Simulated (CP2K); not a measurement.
# MP2/def2-TZVPP run of SiH3F (SMILES F[SiH3])

What is the energy change on altering one bond length of SiH3F at MP2/def2-TZVPP? 

The calculation is run with CP2K 2026.2.

### 1 Starting point

The species is SiH3F (5 atoms), meant as a singlet with charge 0. As SMILES, `F[SiH3]`. The shape is that of a PBE0-D4/def2-TZVP optimisation.

Bond lengths: F1–Si2 1.600 Å, Si2–H3 1.482 Å, Si2–H4 1.482 Å, Si2–H5 1.482 Å. Angles: F1–Si2–H3 108.3°, F1–Si2–H4 108.3°, F1–Si2–H5 108.3°, H3–Si2–H4 110.6°, H3–Si2–H5 110.6°, H4–Si2–H5 110.6°.

### 2 A single-point energy at MP2/def2-TZVPP

File job.inp:

```
&GLOBAL
 PROJECT job
 RUN_TYPE ENERGY
 PRINT_LEVEL MEDIUM
&END GLOBAL
&FORCE_EVAL
 METHOD QUICKSTEP
 &DFT
  BASIS_SET_FILE_NAME ./def2_tzvpp.basis
  POTENTIAL_FILE_NAME POTENTIAL
  &QS
   METHOD GAPW
   EPS_DEFAULT 1.0E-10
  &END QS
  &MGRID
   CUTOFF 280
   REL_CUTOFF 50
   NGRIDS 4
  &END MGRID
  &POISSON
   PERIODIC NONE
   POISSON_SOLVER MULTIPOLE
  &END POISSON
  &SCF
   SCF_GUESS ATOMIC
   EPS_SCF 1.0E-07
   MAX_SCF 150
   ADDED_MOS 3
   &DIAGONALIZATION
    ALGORITHM STANDARD
   &END DIAGONALIZATION
   &MIXING
    METHOD DIRECT_P_MIXING
    ALPHA 0.4
   &END MIXING
  &END SCF
  &XC
   &XC_FUNCTIONAL NONE
   &END XC_FUNCTIONAL
   &HF
    FRACTION 1
    &SCREENING
     EPS_SCHWARZ 1.0E-10
    &END SCREENING
    &MEMORY
     MAX_MEMORY 1050
    &END MEMORY
   &END HF
   &WF_CORRELATION
    &MP2
     METHOD DIRECT_CANONICAL
    &END MP2
    MEMORY 900
   &END WF_CORRELATION
  &END XC
  &PRINT
   &MOMENTS
    PERIODIC F
    REFERENCE COM
    MAX_MOMENT 1
   &END MOMENTS
   &MO ON
    ENERGIES T
    OCCUPATION_NUMBERS T
    NDIGITS 6
    &EACH
     QS_SCF 0
    &END EACH
    ADD_LAST NUMERIC
   &END MO
   &LOWDIN ON
   &END LOWDIN
   &HIRSHFELD OFF
   &END HIRSHFELD
   &MO_MOLDEN ON
    NDIGITS 8
   &END MO_MOLDEN
  &END PRINT
 &END DFT
 &SUBSYS
  &CELL
   ABC 9.2 9.4 9.3
   PERIODIC NONE
  &END CELL
  &COORD
   F      3.522450     4.875050     5.800850
   Si     4.840350     4.692950     4.912150
   H      4.429250     4.519650     3.499150
   H      5.565650     3.494350     5.394450
   H      5.677550     5.905650     5.066250
  &END COORD
  &KIND F
   BASIS_SET def2-TZVPP
   POTENTIAL ALL
   LEBEDEV_GRID 194
   RADIAL_GRID 100
  &END KIND
  &KIND Si
   BASIS_SET def2-TZVPP
   POTENTIAL ALL
   LEBEDEV_GRID 194
   RADIAL_GRID 100
  &END KIND
  &KIND H
   BASIS_SET def2-TZVPP
   POTENTIAL ALL
   LEBEDEV_GRID 194
   RADIAL_GRID 100
  &END KIND
 &END SUBSYS
&END FORCE_EVAL
```

Run with:

```console
$ OMP_NUM_THREADS=1 cp2k.psmp job.inp > job.out
```

Log:

```text
CP2K| version string:                                       CP2K version 2026.2
[...]
 GLOBAL| Method name                                                        CP2K
[...]
 GLOBAL| Run type                                                         ENERGY
[...]
 DFT| Spin restricted Kohn-Sham (RKS) calculation                            RKS
 DFT| Multiplicity                                                             1
[...]
 DFT| Charge                                                                   0
[...]
 QS| Method:                                                                GAPW
[...]
 QS| Density cutoff [a.u.]:                                                140.0
[...]
 QS| Relative density cutoff [a.u.]:                                        25.0
[...]
                             - Atoms:                                          5
[...]
                             - Spherical basis functions:                    115
[...]
 Number of electrons:                                                         26
[...]
     1 P_Mix/Diag. 0.40E+00    6.6     0.48198022      -390.1777249336 -3.90E+02
[...]
    15 DIIS/Diag.  0.13E-06    0.6     0.00000002      -390.2322406565  4.55E-13
  *** SCF run converged in    15 steps ***
[...]
  Overlap energy of the core charge distribution:               0.00000013501092
  Self energy of the core charge distribution:               -234.45521880613390
  Core Hamiltonian energy:                                   -165.03812246676810
  Hartree energy:                                              58.11896106485232
  Exchange-correlation energy:                                  0.00000000000000
  Hartree-Fock Exchange energy:                               -31.60275602649406
[...]
                     Mulliken Population Analysis
 #  Atom  Element  Kind  Atomic population                           Net charge
       1     F        1          9.416610                             -0.416610
       2     Si       2         13.265149                              0.734851
       3     H        3          1.105422                             -0.105422
       4     H        3          1.106480                             -0.106480
       5     H        3          1.106338                             -0.106338
 # Total charge                             26.000000                 -0.000000
[...]
  Dipole moment [Debye]
    X=  0.1183888E+01 Y= -0.1629631E+00 Z= -0.7993067E+00  Total=      1.4377202
[...]
 ENERGY| Total FORCE_EVAL ( QS ) energy [hartree]           -390.782975391366278
[...]
```

Run time: 21 s. Hardware: 1 thread of Arm Neoverse V1, shared host; peak memory 0.56 GiB.

### 3 The distorted shape, same level

File molecule.xyz:

```xyz
5

F     -0.781271     0.370764     2.553632
Si     0.536629     0.188664     1.664932
H     -0.367800    -0.192600    -1.443700
H      1.261929    -1.009936     2.147232
H      1.373829     1.401364     1.819032
```

File run.inp:

```
&force_eval
 method QUICKSTEP
 &dft
  basis_set_file_name ./def2_tzvpp.basis
  potential_file_name POTENTIAL
  &qs
   method GAPW
   eps_default 1.0E-10
  &end
  &mgrid
   cutoff 280
   rel_cutoff 50
   ngrids 4
  &end
  &poisson
   periodic NONE
   poisson_solver MULTIPOLE
  &end
  &scf
   scf_guess ATOMIC
   eps_scf 1.0E-07
   max_scf 80
   added_mos 10
   &diagonalization
    algorithm STANDARD
   &end
   &mixing
    method DIRECT_P_MIXING
    alpha 0.4
   &end
  &end
  &xc
   &xc_functional NONE
   &end
   &hf
    fraction 1
    &screening
     eps_schwarz 1.0E-10
    &end
    &memory
     max_memory 1050
    &end
   &end
   &wf_correlation
    &mp2
     method DIRECT_CANONICAL
    &end
    memory 900
   &end
  &end
  &print
   &moments
    periodic F
    reference COM
    max_moment 1
   &end
   &mo ON
    energies T
    occupation_numbers T
    ndigits 6
    &each
     qs_scf 0
    &end
    add_last NUMERIC
   &end
   &lowdin ON
   &end
   &hirshfeld OFF
   &end
  &end
 &end
 &subsys
  &cell
   abc 9.2 9.4 11
   periodic NONE
  &end
  &topology
   coord_file_name molecule.xyz
   coord_file_format XYZ
   &center_coordinates
   &end
  &end
  &kind F
   basis_set def2-TZVPP
   potential ALL
   lebedev_grid 194
   radial_grid 100
  &end
  &kind Si
   basis_set def2-TZVPP
   potential ALL
   lebedev_grid 194
   radial_grid 100
  &end
  &kind H
   basis_set def2-TZVPP
   potential ALL
   lebedev_grid 194
   radial_grid 100
  &end
 &end
&end
&global
 project_name run
 run_type ENERGY
 print_level MEDIUM
&end
```

Run with:

```console
$ OMP_NUM_THREADS=1 cp2k.psmp run.inp > run.out
```

Log:

```text
CP2K| version string:                                       CP2K version 2026.2
[...]
 GLOBAL| Method name                                                        CP2K
[...]
 GLOBAL| Run type                                                         ENERGY
[...]
 GENERATE| WARNING:: No connections detected for Hydrogen - Atom Nr:         3 !
 GENERATE|  Preliminary Number of Bonds generated:                             0
 GENERATE|  Achieved consistency in connectivity generation.
[...]
 DFT| Spin restricted Kohn-Sham (RKS) calculation                            RKS
 DFT| Multiplicity                                                             1
[...]
 DFT| Charge                                                                   0
[...]
 QS| Method:                                                                GAPW
[...]
 QS| Density cutoff [a.u.]:                                                140.0
[...]
 QS| Relative density cutoff [a.u.]:                                        25.0
[...]
                             - Atoms:                                          5
[...]
                             - Spherical basis functions:                    115
[...]
 Number of electrons:                                                         26
[...]
     1 P_Mix/Diag. 0.40E+00    6.3     0.47126228      -389.8917010020 -3.90E+02
[...]
    16 DIIS/Diag.  0.11E-06    0.6     0.00000007      -390.0297637898  9.09E-13
  *** SCF run converged in    16 steps ***
[...]
  Overlap energy of the core charge distribution:               0.00000010054114
  Self energy of the core charge distribution:               -234.45521880613390
  Core Hamiltonian energy:                                   -165.42003337144644
  Hartree energy:                                              58.51579595554933
  Exchange-correlation energy:                                  0.00000000000000
  Hartree-Fock Exchange energy:                               -31.34770128703117
[...]
                     Mulliken Population Analysis
 #  Atom  Element  Kind  Atomic population                           Net charge
       1     F        1          9.365490                             -0.365490
       2     Si       2         13.315211                              0.684789
       3     H        3          1.236927                             -0.236927
       4     H        3          1.041449                             -0.041449
       5     H        3          1.040923                             -0.040923
 # Total charge                             26.000000                 -0.000000
[...]
  Dipole moment [Debye]
    X=  0.2298586E+01 Y=  0.2719579E+00 Z=  0.2737956E+01  Total=      3.5852281
[...]
 ENERGY| Total FORCE_EVAL ( QS ) energy [hartree]           -390.601368408676592
[...]
```

Wall time 21 s (1 thread of Arm Neoverse V1, shared host); peak memory 0.61 GiB.

### 4 What came out

Level: MP2/def2-TZVPP.

| quantity | value |
| --- | --- |
| first shape: total energy | -390.78298 Eh |
| first shape: dipole moment (of the density that the program reports) | 1.44 D |
| first shape: HOMO energy (Hartree–Fock orbitals) | -13.36 eV |
| first shape: LUMO energy (Hartree–Fock orbitals) | 2.92 eV |
| first shape: HOMO–LUMO gap (Hartree–Fock orbitals) | 16.27 eV |
| first shape: correlation energy | -550.7 mEh |
| distorted shape: total energy | -390.60137 Eh |
| distorted shape: dipole moment (of the density that the program reports) | 3.59 D |
| distorted shape: HOMO energy (Hartree–Fock orbitals) | -8.32 eV |
| distorted shape: LUMO energy (Hartree–Fock orbitals) | -1.06 eV |
| distorted shape: HOMO–LUMO gap (Hartree–Fock orbitals) | 7.25 eV |
| distorted shape: correlation energy | -571.6 mEh |
| energy change with the Si2–H3 bond stretched from 1.482 to 3.260 Å | 4.942 eV |

One bond (distorted shape) is far stretched, which a spin-restricted single reference describes badly; perturbation theory on it can break down and give far too much correlation. With the Si2–H3 bond stretched from 1.482 to 3.260 Å the energy rises by 4.94 eV (477 kJ/mol). The first shape isn't relaxed at this level, so the change isn't measured from a minimum. A restricted reference can't describe the breaking bond well at this length.
